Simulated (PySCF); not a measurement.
Molecule: SMILES C/C=C/CNC, C5H11N.

Mapped SMILES: `[CH3:1]/[CH:2]=[CH:3]/[CH2:4][NH:5][CH3:6]`. Each H is labelled by its parent atom.

Geometry PBE0-D3(BJ)/def2-SVP throughout; GIAO in PySCF, gas phase, one conformer, non-relativistic; equivalent atoms averaged; functional PBE0.

For orientation, pcSseg-1 gives these shifts δ (against TMS at the same level): C4 56.1, C6 35.7, C1 21.2, H(C3) 6.24, H(C2) 5.59, H(C4) 3.05, H(C6) 2.47, H(C1) 1.75, H(N5) -0.54 ppm.

A run gave: C4 46.8, C6 35.5, C1 23.4, H(C3) 5.06, H(C2) 5.00, H(C4) 2.20, H(C6) 1.44, H(C1) 1.41, H(N5) -1.12 ppm (shifts δ (against TMS at the same level)).

Question: Which basis set was used in that run?
A. 6-311+G(2d,p)
B. def2-SVP
C. 6-31G
D. STO-3G
E. 6-31G*

Answer: D. H(C3) tells them apart best: STO-3G gives 5.06, 6-311+G(2d,p) gives 6.42, def2-SVP gives 6.04, 6-31G gives 6.40, 6-31G* gives 6.14 ppm.

Timing: 6 timed runs behind this (inputs of 17 atoms) took 4.5 to 36 s of wall time each (median 14 s), on one thread (processor not recorded).
